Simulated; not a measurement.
# What a trial cell of Mg2Sc relaxes into

Computed with an electronic-structure code, DFT PBE, scalar-relativistic, plane waves, PAW. Cutoff 420 eV, Γ-centred k mesh, Gaussian smearing, no spin polarisation in the final step.

The start puts Mg2Sc on the anatase structure type (I4_1/amd, No. 141), with Sc in place of Ti, Mg in place of O, at a guessed volume.

```
Mg Sc
1.0
    -2.41853    2.41853    6.07924
     2.41853   -2.41853    6.07924
     2.41853    2.41853   -6.07924
Mg Sc
4 2
Direct
  0.20660 0.20660 0.00000
  0.95660 0.45660 0.50000
  0.54340 0.04340 0.50000
  0.79340 0.79340 0.00000
  0.00000 0.00000 0.00000
  0.75000 0.25000 0.50000
```

Steps on the 6×6×6 mesh (6 atoms). 11 of 16 steps are shown, and the free energy counts from the last. Trial steps that were taken back and renewals of the plane-wave basis can be among the rows.

```csv
step,ΔF (meV/atom),V (Å³/atom),P (GPa),largest force component (eV/Å)
1,1387.4,23.71,20.26,0.977
2,1033.7,26.72,12.37,0.682
4,640.8,32.12,3.26,0.510
5,507.1,33.40,0.32,0.557
6,400.2,32.81,-1.11,0.609
8,195.4,29.38,-1.59,0.625
9,105.0,27.48,-1.12,0.626
11,6.5,24.66,0.53,0.028
13,4.5,24.94,0.04,0.026
15,0.0,25.18,0.04,0.002
16,0.0,25.18,0.04,0.002
```

A final relaxation ran on a 10×10×10 mesh. The relaxed crystal, I4_1/amd (No. 141):

```cif
data_structure
_symmetry_space_group_name_H-M 'I4_1/amd:1'
_symmetry_Int_Tables_number 141
_cell_length_a 5.7194
_cell_length_b 5.7194
_cell_length_c 9.2469
_cell_angle_alpha 90.000
_cell_angle_beta 90.000
_cell_angle_gamma 90.000
_cell_volume 302.48
loop_
_atom_site_label
_atom_site_type_symbol
_atom_site_symmetry_multiplicity
_atom_site_Wyckoff_symbol
_atom_site_fract_x
_atom_site_fract_y
_atom_site_fract_z
_atom_site_occupancy
Mg1 Mg 8 e 0.00000 0.00000 0.34079 1
Sc1 Sc 4 a 0.00000 0.00000 0.00000 1
```

- Volume per atom: 25.21 Å³
- Density: 2.05 g/cm³
- Energy over the elements: 0.36 eV/atom
- Gap on the 10×10×10 mesh: 0 eV (a metal)

The zero of energy is the elements' standard structures at the same level; no fitted shifts are applied.

The final run used a 10×10×10 mesh on its 6-atom cell and 0.10 eV smearing. For metals, differences of a few meV/atom aren't resolved.

A structure relaxed within its symmetry needn't be a true minimum.

Cost: 3 runs of about 2.3 core-minutes in all, on AMD EPYC 9B14 (Zen 4) (shared hosts).